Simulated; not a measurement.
One change: `CSSS` becomes `CSSCF`.

PBE0-D4/def2-TZVP geometries, multiplicity 1. Each molecule was computed in one conformer, which needn't be the lowest.

| property | `CSSS` |
| --- | --- |
| HOMO energy (PBE/def2-TZVPP) / eV | -5.82 |
| HOMO–LUMO gap (PBE/def2-TZVPP) / eV | 3.88 |
| HOMO energy (B3LYP/def2-TZVPP) / eV | -6.77 |
| LUMO energy (B3LYP/def2-TZVPP) / eV | -1.23 |
| HOMO–LUMO gap (PBE0/def2-TZVPP) / eV | 5.99 |
| LUMO energy (ωB97M-V/def2-TZVPP) / eV | 1.06 |

Question: Give the same properties after the change, and the shifts. (Best estimate.)

Answer: Computed: 
```tsv
property	`CSSCF`	shift
HOMO energy (PBE/def2-TZVPP) / eV	-5.78	0.04
HOMO–LUMO gap (PBE/def2-TZVPP) / eV	4.32	0.44
HOMO energy (B3LYP/def2-TZVPP) / eV	-6.77	0.00
LUMO energy (B3LYP/def2-TZVPP) / eV	-0.70	0.53
HOMO–LUMO gap (PBE0/def2-TZVPP) / eV	6.54	0.55
LUMO energy (ωB97M-V/def2-TZVPP) / eV	1.61	0.55
```

B3LYP here is the variant with VWN-RPA as its local correlation; programs differ in this.

Positive LUMOs are unbound, so they and the gaps depend on the basis.

Wall times of runs on species here (8 to 10 atoms): PBE0-D4/def2-TZVPP single point (2 runs), 3.6 to 4.5 s each on 2 to 4 threads; PBE0-D4/def2-TZVP vibrational analysis, 2.3 min on 2 threads. The processor was Arm Neoverse V1. The hosts were shared, and the program was a development build.
